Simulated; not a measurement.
System: trans-butane, C₄H₁₀, charge 0, multiplicity 1. SMILES: CCCC
Coordinates optimised at B3LYP-D3(BJ)/def2-TZVP:
```
C
H 1 1.0951
H 1 1.0951 2 106.04
C 1 1.5258 2 109.59 3 -118.21
H 4 1.0916 1 111.56 2 57.99
H 4 1.0928 5 107.74 1 -122.14
H 4 1.0928 5 107.74 6 -115.73
C 1 1.5272 2 109.10 3 117.38
H 8 1.0951 1 109.10 2 180.00
H 8 1.0951 9 106.04 1 117.38
C 8 1.5258 9 109.59 10 118.21
H 11 1.0916 8 111.56 9 -57.99
H 11 1.0928 12 107.74 8 122.14
H 11 1.0928 12 107.74 13 115.73
```
Charge 0, spin multiplicity 1.

Wanted: vertical triplet-singlet gap, E(triplet) - E(singlet), in eV. Set-up: non-relativistic; open shells spin-unrestricted; no dispersion term unless named; each state is the SCF solution reached for its charge and spin; spin-orbit terms left out. First-principles rows: single points at B3LYP-D3(BJ) geometries. Levels can end on unlike triplets. The lowest excited states of alkanes are Rydberg-like, and STO-3G, a minimal basis without diffuse functions, can't describe them, so its gap comes out far too high.

```tsv
species	coefficient	E at B3LYP/STO-3G, Eh	E at PBE0/def2-TZVPD, Eh
charge 0, triplet	+1	-156.02176	-158.00467
charge 0, singlet	-1	-156.57977	-158.30714
```

 1 Eh = 27.2114 eV.

### The gap at each level

- B3LYP/STO-3G: the sum of coefficient times E is 0.55801 Eh, or 15.184 eV. Result: 15.18 eV.
- PBE0/def2-TZVPD: the sum of coefficient times E is 0.30247 Eh, or 8.231 eV. Result: 8.23 eV.
